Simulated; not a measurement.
Breaking the P1–H2 bond in PH3 (SMILES P) (multiplicity 1 held, fragments rigid). Energies count from the point at 1.419 Å.
Geometry at that point (charge 0, multiplicity 1):
```xyz
4

P     -0.001     0.000     0.128
H     -0.481     1.088    -0.646
H      1.191    -0.124    -0.632
H     -0.694    -0.966    -0.646
```

Restricted levels (R-, RO-) in cc, def2 and unpolarised 6-31G sets keep to the state of the molecule at rest. Unrestricted levels (U-) break spin symmetry where that is lower. Active spaces are followed from a long bond inwards. Levels need not reach the same state.

Cores are frozen in the correlated methods.

Codes used: unnamed code (Gaussian basis) for Hartree–Fock, density functionals and correlated methods. Values without a source in brackets are computed.

Energies in eV.

```
R (Å)  U-HF/cc-pV(D+d)Z  U-MP2/cc-pV(D+d)Z  R-SCS-MP2/cc-pV(D+d)Z  U-CCSD(T)/cc-pV(D+d)Z  FIC-MRCISD+Q on CASSCF(2,2)/cc-pV(D+d)Z
-----  ----------------  -----------------  ---------------------  ---------------------  ---------------------------------------
1.135              1.42               1.44                   1.45                   1.47                                     1.47
1.277              0.27               0.28                   0.29                   0.30                                     0.30
1.419              0.00               0.00                   0.00                   0.00                                     0.00
1.561              0.20               0.18                   0.17                   0.16                                     0.16
1.703              0.63               0.59                   0.58                   0.53                                     0.53
1.915              1.46               1.37                   1.34                   1.23                                     1.22
2.128              2.10               2.45                   2.12                   1.93                                     1.89
2.483              2.53               3.15                   3.22                   2.85                                     2.73
2.838              2.67               3.37                   4.01                   3.35                                     3.20
3.263              2.72               3.44                   4.56                   3.52                                     3.44
3.831              2.73               3.47                   4.71                   3.56                                     3.54
4.540              2.74               3.48                   4.20                   3.57                                     3.57
```

Doubts at one or more of the structures used: a spin-contaminated determinant (U-HF/cc-pV(D+d)Z, U-MP2/cc-pV(D+d)Z, U-CCSD(T)/cc-pV(D+d)Z); a restricted determinant that unrestricted orbitals would lower (R-SCS-MP2/cc-pV(D+d)Z); T1 above 0.05 (U-CCSD(T)/cc-pV(D+d)Z).

The program is a quantum-chemistry and plane-wave code.
